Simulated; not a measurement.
# Which isomer of C3HO gives these data?

These gas-phase data were calculated for one isomer of C3HO at B3LYP-D3(BJ)/6-311G** (harmonic, unscaled wavenumbers; equilibrium rotational constants with average atomic masses):

```
rotational constants            : 38, 8.149, 6.71 GHz
all wavenumbers above 1500 cm⁻¹ : 3227, 1934, 1551
dipole moment                   : 2.88 D (PBE0/def2-TZVPD)
```

Candidates:

(1) `[CH]=C=C=O`, a doublet
(2) `O=C1[C]=C1`, a doublet

Question: Which candidate do the data belong to?

Answer: Candidate (2). No mode falls between 1950 and 2350 cm⁻¹, where the C=C=X stretch of (1) would stand.

The same quantities for all candidates:

|  | rotational constants (GHz) | wavenumbers above 1500 cm⁻¹ | dipole (D) | E above the lowest, B3LYP-D3(BJ)/6-311G** (kcal/mol) |
| --- | --- | --- | --- | --- |
| (1) | 1145, 4.444, 4.427 | 3258, 2277, 1828 | 1.71 | 0.0 |
| (2) | 38, 8.149, 6.71 | 3227, 1934, 1551 | 2.88 | 16.5 |

Harmonic stretches to hydrogen usually lie a few per cent above observed fundamentals. Open shells are spin-unrestricted. Programs: an electronic-structure code.

Time and hardware: 6 timed runs behind this (inputs of 5 atoms) took 5.1 to 31 s of wall time each (median 18 s), on one thread of Intel Xeon Platinum 8488C (Sapphire Rapids). The hosts were shared, and the program was a development build.
